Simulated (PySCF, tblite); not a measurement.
Species: C4H9OP.
Z-matrix (Å and degrees, GFN2-xTB geometry), rows numbered from 1:
```
O 
P   1  1.4642
C   2  1.8366  1  117.18
C   3  1.5240  2  104.21  1  -140.72
C   4  1.5286  3  106.47  2    39.85
C   5  1.5296  4  107.23  3   -51.50
H   2  1.3965  1  113.70  3   123.46
H   3  1.0897  2  112.67  1    96.13
H   3  1.0936  2  106.64  1   -22.66
H   4  1.0919  3  109.82  2   -78.41
H   4  1.0907  3  111.59  2   161.55
H   5  1.0922  4  108.94  3    66.95
H   5  1.0908  4  111.45  3  -173.73
H   6  1.0901  2  109.72  1    -8.09
H   6  1.0905  2  110.55  1  -128.06
```

Method: PBE0/def2-SVPD in PySCF (dipole) on a GFN2-xTB geometry, gas phase.

Take the most abundant isotopes and a rigid rotor. The values belong to one conformer with, in the numbering `[O:1]=[PH:2]1[CH2:3][CH2:4][CH2:5][CH2:6]1`, O1–P2–C3–C4 -141°, P2–C3–C4–C5 40°, C3–C4–C5–C6 -51°, C4–C5–C6–P2 37°.

Question: Give the principal moments of inertia and the rotational constants in GHz.

Answer: Ia = 96.43, Ib = 199.15, Ic = 254.79 u·Å²; 505379 MHz·u·Å²/I gives 5241, 2538 and 1984 MHz, that is A = 5.2410, B = 2.5376, C = 1.9835 GHz.

Question: Classify the top.

Answer: An asymmetric top. Ray's parameter κ = (2B − A − C)/(A − C) = -0.660; −1 is the prolate and +1 the oblate limit.

Question: Is it planar, by Δ = Ic − Ia − Ib?

Answer: Not planar: Δ = Ic − Ia − Ib = -40.79 u·Å². For a rigid frame Δ = −2 Σ m c², so Σ m c² = 20.40 u·Å² lies off the ab plane: 9.97 from hydrogen and 10.43 from heavier atoms. The atom farthest from that plane is 1.68 Å away.

Question: Give the other two planar moments, Paa and Pbb, and the rms extents of the mass along the axes.

Answer: Paa = Σ m a² = (Ib + Ic − Ia)/2 = 178.76 and Pbb = Σ m b² = (Ia + Ic − Ib)/2 = 76.03 u·Å². With the mass M = 104.04 u, the rms extents √(P/M) along a, b and c are 1.31, 0.85, 0.44 Å.

Question: Give the coordinates in the principal-axis frame, origin at the centre of mass.

Answer: The sense of each axis is arbitrary; atoms in the order of the calculation.
| atom | mass (u) | a (Å) | b (Å) | c (Å) |
| --- | --- | --- | --- | --- |
| O1 | 15.995 | 2.028 | -0.035 | 0.512 |
| P2 | 30.974 | 0.825 | 0.048 | -0.318 |
| C3 | 12.000 | -0.399 | 1.351 | 0.105 |
| C4 | 12.000 | -1.750 | 0.677 | -0.100 |
| C5 | 12.000 | -1.607 | -0.749 | 0.432 |
| C6 | 12.000 | -0.366 | -1.356 | -0.225 |
| H7 | 1.008 | 1.092 | 0.218 | -1.678 |
| H8 | 1.008 | -0.274 | 2.254 | -0.493 |
| H9 | 1.008 | -0.233 | 1.607 | 1.155 |
| H10 | 1.008 | -1.990 | 0.643 | -1.164 |
| H11 | 1.008 | -2.548 | 1.214 | 0.414 |
| H12 | 1.008 | -1.465 | -0.712 | 1.514 |
| H13 | 1.008 | -2.498 | -1.343 | 0.225 |
| H14 | 1.008 | 0.066 | -2.167 | 0.361 |
| H15 | 1.008 | -0.597 | -1.728 | -1.224 |

Question: Where do the levels up to J = 4 lie, in MHz?

Answer: Above 0(0,0):
J = 1: 1(0,1) 4521, 1(1,1) 7225, 1(1,0) 7779
J = 2: 2(0,2) 13487, 2(1,2) 15713, 2(1,1) 17375, 2(2,1) 25485, 2(2,0) 25562
J = 3: 3(0,3) 26752, 3(1,3) 28400, 3(1,2) 31718, 3(2,2) 39049, 3(2,1) 39423, 3(3,1) 53996, 3(3,0) 54002
J = 4: 4(0,4) 44144, 4(1,4) 45241, 4(1,3) 50736, 4(2,3) 57073, 4(2,2) 58140, 4(3,2) 72216, 4(3,1) 72262, 4(4,1) 92958, 4(4,0) 92958
Those of J = 1 are B + C, A + C and A + B.

Question: Which lines would a microwave search look for?

Answer: The dipole components are |μa| = 4.26 D, |μb| = 0.15 D, |μc| = 1.69 D. The squared components, which scale the intensities, stand as 1.00 : 0.00 : 0.16 (a : b : c). Some lines, for components of 0.1 D or more:

```json
{"type": "a", "branch": "Q", "J(Ka,Kc)": "1(1,0) ← 1(1,1)", "MHz": "554", "lower level (cm⁻¹)": "0.241"}
{"type": "a", "branch": "Q", "J(Ka,Kc)": "2(1,1) ← 2(1,2)", "MHz": "1662", "lower level (cm⁻¹)": "0.524"}
{"type": "c", "branch": "Q", "J(Ka,Kc)": "2(1,2) ← 2(0,2)", "MHz": "2226", "lower level (cm⁻¹)": "0.450"}
{"type": "c", "branch": "Q", "J(Ka,Kc)": "1(1,1) ← 1(0,1)", "MHz": "2703", "lower level (cm⁻¹)": "0.151"}
{"type": "b", "branch": "Q", "J(Ka,Kc)": "1(1,0) ← 1(0,1)", "MHz": "3257", "lower level (cm⁻¹)": "0.151"}
{"type": "b", "branch": "Q", "J(Ka,Kc)": "2(1,1) ← 2(0,2)", "MHz": "3888", "lower level (cm⁻¹)": "0.450"}
{"type": "a", "branch": "R", "J(Ka,Kc)": "1(0,1) ← 0(0,0)", "MHz": "4521", "lower level (cm⁻¹)": "0.000"}
{"type": "b", "branch": "R", "J(Ka,Kc)": "2(0,2) ← 1(1,1)", "MHz": "6262", "lower level (cm⁻¹)": "0.241"}
{"type": "b", "branch": "R", "J(Ka,Kc)": "1(1,1) ← 0(0,0)", "MHz": "7225", "lower level (cm⁻¹)": "0.000"}
{"type": "c", "branch": "R", "J(Ka,Kc)": "1(1,0) ← 0(0,0)", "MHz": "7779", "lower level (cm⁻¹)": "0.000"}
{"type": "c", "branch": "Q", "J(Ka,Kc)": "2(2,1) ← 2(1,1)", "MHz": "8110", "lower level (cm⁻¹)": "0.580"}
{"type": "b", "branch": "Q", "J(Ka,Kc)": "2(2,0) ← 2(1,1)", "MHz": "8187", "lower level (cm⁻¹)": "0.580"}
{"type": "a", "branch": "R", "J(Ka,Kc)": "2(1,2) ← 1(1,1)", "MHz": "8488", "lower level (cm⁻¹)": "0.241"}
{"type": "a", "branch": "R", "J(Ka,Kc)": "2(0,2) ← 1(0,1)", "MHz": "8966", "lower level (cm⁻¹)": "0.151"}
{"type": "a", "branch": "R", "J(Ka,Kc)": "2(1,1) ← 1(1,0)", "MHz": "9596", "lower level (cm⁻¹)": "0.259"}
{"type": "b", "branch": "Q", "J(Ka,Kc)": "2(2,1) ← 2(1,2)", "MHz": "9772", "lower level (cm⁻¹)": "0.524"}
{"type": "b", "branch": "R", "J(Ka,Kc)": "2(1,2) ← 1(0,1)", "MHz": "11192", "lower level (cm⁻¹)": "0.151"}
{"type": "c", "branch": "R", "J(Ka,Kc)": "2(1,1) ← 1(0,1)", "MHz": "12854", "lower level (cm⁻¹)": "0.151"}
{"type": "b", "branch": "R", "J(Ka,Kc)": "2(2,1) ← 1(1,0)", "MHz": "17706", "lower level (cm⁻¹)": "0.259"}
{"type": "c", "branch": "R", "J(Ka,Kc)": "2(2,0) ← 1(1,0)", "MHz": "17783", "lower level (cm⁻¹)": "0.259"}
{"type": "c", "branch": "R", "J(Ka,Kc)": "2(2,1) ← 1(1,1)", "MHz": "18261", "lower level (cm⁻¹)": "0.241"}
{"type": "b", "branch": "R", "J(Ka,Kc)": "2(2,0) ← 1(1,1)", "MHz": "18337", "lower level (cm⁻¹)": "0.241"}
```

Question: Estimate the classical rotational partition function at 100 K, 298.15 K and 500 K.

Answer: Point group C1, symmetry number σ = 1; q = (√π/σ)·√((kT/h)³/(ABC)), k/h = 20836.6 MHz/K: 32800 at 100 K, 169000 at 298.15 K, 367000 at 500 K.

Its GFN2-xTB frequencies are all real (lowest 57 cm⁻¹). Constants of a rigid frame at the computed geometry: no zero-point averaging, no centrifugal distortion.

On Intel Xeon 6975P-C, one thread, shared host, this took 27 s and 0.81 GiB of memory at its peak. This is the PBE0/def2-SVPD job that gave the dipole, with the excitations it also computed.
